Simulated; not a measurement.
Reaction (substitution at a C–O bond): `CC(O)O` + NH₃ → `CC(N)O` + H₂O

Program: an electronic-structure code. Geometries: PBE0-D4/def2-TZVP. ΔE: electronic, gas phase. CBS: MP2 limit from def2 TZ/QZ plus the TZ coupled-cluster correction, frozen cores. This one scheme is used for every species. Functionals use def2-TZVPP. One conformer a species, not always the lowest.

```csv
species,revPBE-D4 energy (Eh)
`CC(O)O`,-230.31680
NH₃,-56.56949
`CC(N)O`,-210.44413
H₂O,-76.44108
```

(1) Work out ΔE.

Largest T1 diagnostic among the species: 0.010.

Answers

(1) ΔE = (-210.44413) + (-76.44108) − (-230.31680) − (-56.56949) = 0.00108 Eh = +2.8 kJ/mol. CCSD(T)/CBS gives +0.8 kJ/mol.

In def2-TZVPP, CCSD(T) changes the Hartree–Fock value by −6.7 kJ/mol (the triples alone add −0.3 kJ/mol) and MP2 changes it by −10.1 kJ/mol. Leaving LDA and LC-ωPBE aside and taking each functional with its dispersion term where it has one, the values, not all of them listed here, spread over 7.0 kJ/mol, from revPBE-D4 to B97M-V. At CCSD(T), def2-SVP lies +7.8 kJ/mol from the extrapolated value and def2-TZVPP +3.4 kJ/mol.

Wall-clock times of runs on species here (3 to 11 atoms): revPBE-D4/def2-TZVPP single point (4 runs), 0.2 to 2.3 s each; PBE0-D4/def2-TZVP vibrational analysis (4 runs), 0.8 s to 2.1 min each. They ran on 2 threads of various AMD EPYC and Arm Neoverse processors (where recorded). Some hosts were shared, and the program was a development build.
